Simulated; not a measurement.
**C₂H₄ClNS: one species, many methods**

An exercise on one series of results from a longer session: the logs are not shown, and one member is left open.

Method: functionals in def2-TZVPP, the program's frozen cores in correlated methods; program: unnamed code, Gaussian basis.

Plan: LDA (SPW92), PBE-D4, revPBE-D4, BLYP-D4, r2SCAN-D4, B97M-V, PBE0-D4, B3LYP-D4, r2SCANh-D4, r2SCAN0-D4, HSE06-D4, BHLYP-D4, CAM-B3LYP-D4, LC-ωPBE, ωB97X-V, ωB97M-V, B2PLYP, PBE-QIDH; CCSD(T)/def2-SVP; CCSD(T)/def2-TZVPP; MP2/def2-QZVPP; extrapolation to the limit; RPA on PBE.

**The geometry**

All runs share one geometry, relaxed beforehand with PBE0-D4 in a triple-zeta def2 set.

SMILES `C/N=C(/S)Cl`, 9 atoms, charge 0, spin multiplicity 1.

Atoms are counted from 1 here; the program's logs count them from 0.

Bond lengths: C1–N2 1.434 Å, C1–H6 1.094 Å, C1–H7 1.093 Å, C1–H8 1.093 Å, N2–C3 1.241 Å, C3–S4 1.750 Å, C3–Cl5 1.771 Å, S4–H9 1.345 Å. Angles: N2–C1–H6 113.6°, N2–C1–H7 108.8°, N2–C1–H8 108.8°, H6–C1–H7 109.2°, H6–C1–H8 109.2°, H7–C1–H8 107.1°, C1–N2–C3 124.1°, N2–C3–S4 125.1°, N2–C3–Cl5 125.8°, S4–C3–Cl5 109.1°, C3–S4–H9 93.9°.

The first run:

Contents of in.yaml:

```yaml
crystal:
  periodic: [false, false, false]
  atoms:
    - {symbol: C, position_ang: [1.052622, 0.673648, 0.643375]}
    - {symbol: N, position_ang: [-0.026979, -0.248018, 0.438258]}
    - {symbol: C, position_ang: [-0.664631, -0.348682, -0.621968]}
    - {symbol: S, position_ang: [-1.984914, -1.462543, -0.900045]}
    - {symbol: Cl, position_ang: [-0.391829, 0.603242, -2.090177]}
    - {symbol: H, position_ang: [1.272253, 1.292635, -0.231338]}
    - {symbol: H, position_ang: [1.947567, 0.110649, 0.919553]}
    - {symbol: H, position_ang: [0.806582, 1.320431, 1.489150]}
    - {symbol: H, position_ang: [-1.922171, -1.987664, 0.336091]}
basis:
  gaussian: {orbitals: def2-TZVPP}
hamiltonian: {xc: lda}
output: {orbitals: {seedname: orbitals}}
```

The run is started by

```sh
> dft run in.yaml --threads 4 --pin off --events-out ev --progress --plain --max-ram 10444MiB
```

Steps of the session up to this table: LDA; PBE-D4 (GGA); revPBE-D4 (GGA); BLYP-D4 (GGA); r2SCAN-D4 (meta-GGA); B97M-V (meta-GGA); PBE0-D4 (hybrid); B3LYP-D4 (hybrid); r2SCANh-D4 (hybrid); r2SCAN0-D4 (hybrid); HSE06-D4 (hybrid); BHLYP-D4 (hybrid); CAM-B3LYP-D4 (range-separated); LC-ωPBE (range-separated); ωB97X-V (range-separated); ωB97M-V (range-separated); B2PLYP (double hybrid); PBE-QIDH (double hybrid).

One table of the session follows, with a row left open; its other results are not shown here.

It belongs to the step «Orbital energies across the functionals». 

| functional | HOMO (eV) | gap (eV) |
| --- | --- | --- |
| LDA (SPW92) | -6.39 | 4.77 |
| PBE-D4 | -6.25 | 4.86 |
| revPBE-D4 | -6.20 | 4.89 |
| BLYP-D4 | -6.09 | 4.85 |
| r2SCAN-D4 | -6.50 | 5.28 |
| B97M-V | -6.56 | 5.47 |
| PBE0-D4 | -7.43 | 7.03 |
| B3LYP-D4 | -7.20 | 6.58 |
| r2SCANh-D4 | -6.94 | 6.08 |
| r2SCAN0-D4 | ? | ? |
| HSE06-D4 | -7.03 | 6.25 |
| BHLYP-D4 | -8.47 | 9.25 |
| CAM-B3LYP-D4 | -8.72 | 9.50 |
| LC-ωPBE | -10.09 | 11.98 |
| ωB97X-V | -9.72 | 11.57 |
| ωB97M-V | -9.56 | 11.37 |

Q: Estimate the row for r2SCAN0-D4 from the others.

Worked estimate for «HOMO (eV)». Against the share of exact exchange, r2SCAN-D4 (0, -6.50), r2SCANh-D4 (0.1, -6.94) give a slope of -4.40 per unit share; at 0.25 the line stands at -7.60.

**Answer.** HOMO (eV): -7.60; gap (eV): 7.29. In «HOMO (eV)» the line misses by 0.00.

Cost: 22 of the runs behind this (inputs of 9 atoms) took 0.95 to 89 s of wall time each (median 3.5 s), on 4 threads of Arm Neoverse V2. Of these: BLYP-D4/def2-TZVPP single point, 1.4 s; LC-wPBE/def2-TZVPP single point, 1.9 s; CAM-B3LYP-D4/def2-TZVPP single point, 2.8 s; r2SCANh-D4/def2-TZVPP single point, 4 s; B97M-V/def2-TZVPP single point, 6.5 s; CCSD(T)/def2-TZVPP single point, 89 s. Each time covers all that its run computed. The hosts were shared, so the times are rough. The program was a development build.
